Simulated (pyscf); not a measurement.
H₃C–Al(CH₃)–Cl (SMILES [CH3][Al]([CH3])[Cl]) + H• (SMILES [H]) → •H₂C–Al(CH₃)–Cl (SMILES [CH2][Al]([CH3])[Cl]) + H₂ (SMILES [H][H]) (hydrogen abstraction; doublet surface; C–H broken, H–H formed). Single points on ωB97X-D3(BJ)/def2-SVP structures (PySCF, gas phase). Rate constants from transition-state theory, ωB97M-D3(BJ)/def2-TZVP energies (ideal gas, 1 atm, RRHO with modes under 100 cm⁻¹ raised to 100, one conformer, R ln 2 for chiral ones without a mode under 150 cm⁻¹; no tunnelling), k in cm³ molecule⁻¹ s⁻¹.

```
T (K)  1000/T  log10 k
-----  ------  -------
298     3.354   -17.20
600     1.667        ?
900     1.111   -12.72
1200    0.833   -12.05
```

**Question.** Fit an Arrhenius line to the three values, give the activation energy, and predict k at 600 K.

**Answer.** Least squares gives log10 k = -10.41 − 2.03 × 1000/T, so Ea = 2.03 × ln 10 × 1.987 = 9.3 kcal/mol, against an electronic barrier of 9.8. At 600 K the line gives -13.79; the computed value is -13.93 (ΔG‡ = 21.8 kcal/mol), a factor 1.4 under the line, since the plot is curved. One saddle was located; it need not be the lowest between these sides. The angle at the transferred H is 171°.
